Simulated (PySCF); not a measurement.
Species: C24 cage, charge 0, multiplicity 1, gas phase. Level: CAM-B3LYP-D3(BJ)/def2-SVP (PySCF). The multiplicity was assumed; other spin states weren't computed. The geometry has D6 symmetry (within 0.05 Å) and had no frequency check at the DFT level, so a distortion to lower symmetry isn't ruled out. 1 Ha = 27.2114 eV.

| state (all at the geometry of the parent) | total energy (Ha) |
|---|---|
| parent, N electrons | -912.73906 |
| N − 1 electrons | -912.45089 |
| N + 1 electrons | -912.82464 |

The lowest singlet excitation (Tamm–Dancoff, same level and geometry) is 1.52 eV; the HOMO lies at -7.26 eV against the vacuum level. Excitations are Tamm–Dancoff values on a coarser integration grid. The basis has no diffuse functions, so Rydberg states are missing or too high.

**Question.** Work out the vertical ionisation energy, the vertical electron affinity and the fundamental gap. How much is the lowest singlet exciton bound, and how far is −ε(HOMO) from the ionisation energy?

**Answer.** IE = E(N − 1) − E(N) = 0.28817 Ha = 7.84 eV. EA = E(N) − E(N + 1) = 0.08558 Ha = 2.33 eV. Both are measured against an electron at rest far away. Fundamental gap IE − EA = 5.51 eV. The basis has no diffuse functions, which puts the anion too high, so the affinity is too small and the gap too large. Exciton binding = fundamental gap − S1 = 5.51 − 1.52 = 3.99 eV for the lone molecule; screening in a film lowers it. IE − (−ε(HOMO)) = 7.84 − 7.26 = 0.58 eV, which is zero for the exact functional.
